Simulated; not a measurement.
Pulling on the O3–H5 bond in CH2O2 (SMILES O=CO) (multiplicity 1 held, fragments rigid). Energies count from the point at 0.972 Å.
Geometry at that point (charge 0, multiplicity 1):
```csv
atom,x (Å),y (Å),z (Å)
O,-0.6135,0.9760,0.1578
C,-0.3736,-0.1900,0.0351
O,0.8480,-0.7119,-0.1686
H,-1.1167,-0.9967,0.0714
H,1.4829,0.0235,-0.1960
```

Signs of static correlation in cc-pVTZ, with CASSCF(4,3), from runs.

```tsv
R (Å)	T1 of restricted CCSD	⟨S²⟩ of UHF	largest double amplitude of restricted CCSD	weight of the CASSCF reference in MRCISD	CASSCF natural occupations
0.778	0.016	0.000	0.073	0.893	2.00 1.99 0.01
0.875	0.016	0.000	0.072	0.892	2.00 1.99 0.01
0.972	0.016	0.000	0.071	0.891	2.00 1.98 0.02
1.069	0.017	0.000	0.071	0.891	2.00 1.97 0.03
1.166	0.017	0.000	0.070	0.890	2.00 1.96 0.04
1.312	0.018	0.000	0.069	0.890	2.00 1.93 0.07
1.458	0.019	0.232	0.102	0.889	2.00 1.89 0.11
1.701	0.023	(withheld)	0.189	0.890	2.00 1.78 0.22
1.944	0.029	0.891	0.282	0.890	2.00 1.62 0.38
2.235	0.041	0.967	(withheld)	0.891	2.00 1.42 0.58
2.624	0.058	0.998	0.600	0.892	2.00 1.23 0.77
3.110	0.069	1.007	0.752	0.892	2.00 1.10 0.90
```

Complete the blanks.


- 1.701, ⟨S²⟩ of UHF: 0.716
- 2.235, largest double amplitude of restricted CCSD: 0.424

Doubts at one or more of the structures used: active orbitals that take no part (SC-NEVPT2 on CASSCF(4,3)/cc-pVTZ); a restricted determinant that unrestricted orbitals would lower (R-CCSD(T)/cc-pVTZ); other coupled-cluster roots lie near (R-CCSD(T)/cc-pVTZ); T1 above 0.05 (R-CCSD(T)/cc-pVTZ, U-CCSD(T)/cc-pVTZ); a spin-contaminated determinant (U-CCSD(T)/cc-pVTZ).
